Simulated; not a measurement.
Related cells compared by their volume per atom.

Cell A: TaN (P-6m2), 2 atoms in the cell; this is a cell whose start was taken from, or built on, an entry of a structure database, and that this text hasn't matched to a measured one; metallic (partly filled levels) with PBE, k-point mesh 12×18×18 on the run's own vectors.
```yaml
crystal:
  lattice:
    - [0.00000, 0.00000, 2.89768]
    - [2.94999, 0.00000, 0.00000]
    - [-1.47500, 2.55477, 0.00000]
  atoms:
    - { symbol: Ta, position: [0.50000, 0.00000, 0.00000] }
    - { symbol: N, position: [0.00000, 0.66667, 0.33333] }
```

Cell B: TaN (P-62m), 6 atoms in the cell; metallic (partly filled levels) with PBE, k-point mesh 12×12×12 on the run's own vectors.
```
TaN
1.0
    0.00000     0.00000     2.92259
    5.22487     0.00000     0.00000
   -2.61243     4.52487     0.00000
Ta N
3 3
Direct
  0.00000   0.00000   0.00000
  0.50000   0.33333   0.66667
  0.50000   0.66667   0.33333
  0.00000   0.39260   0.00000
  0.00000   0.60740   0.60740
  0.00000   0.00000   0.39260
```

Computed with an electronic-structure code (plane waves, PAW), its PAW set soft_1. Each column's cells are at rest at that level. The structures are the rest points that the relaxations reached, not proven lowest. The meshes named are those of the closing points.

Values (Å³):

```json
[
 {"cell": "A", "PBE": "10.92", "r2SCAN (own geometry)": "10.77"},
 {"cell": "B", "PBE": "11.52", "r2SCAN (own geometry)": "11.36"}
]
```

With PBE the value of B exceeds that of A by 0.6 Å³. With r2SCAN (own geometry) the value of B exceeds that of A by 0.59 Å³.

The program is a first-principles code.
